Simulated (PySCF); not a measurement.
Lewis adducts of B(F)3. Gas-phase values, no solvent. One relaxed conformer stands for each flexible species; it need not be the lowest. Strings in code marks are SMILES.

These are PBE-D3(BJ)/def2-TZVP // PBE-D3(BJ)/def2-SVP (PySCF) values and carry that method's errors. Excitations are Tamm–Dancoff values on a coarser integration grid. The basis has no diffuse functions, so Rydberg states are missing or too high.

| species | T1 excitation (TDA) (eV) | HOMO (eV) | HOMO–LUMO gap (eV) |
|---|---|---|---|
| adduct with H2O ([B(F)3(H2O)]) | 7.51 | -8.79 | 7.54 |
| free base H2O (`O`) | – | -6.96 | 6.83 |
| adduct with N(CH3)3 ([B(F)3(N(CH3)3)]) | 7.51 | -7.78 | 7.59 |
| adduct with O(CH3)2 ([B(F)3(O(CH3)2)]) | 7.47 | -7.83 | 7.66 |
| free base O(CH3)2 | 6.23 | -5.86 | 6.38 |
| free base pyridine (`c1ccncc1`) | 3.72 | -5.89 | 4.04 |
| free base CH3CN (`CC#N`) | – | -8.01 | 7.60 |
| adduct with CH3OH | 7.39 | -8.49 | 7.58 |
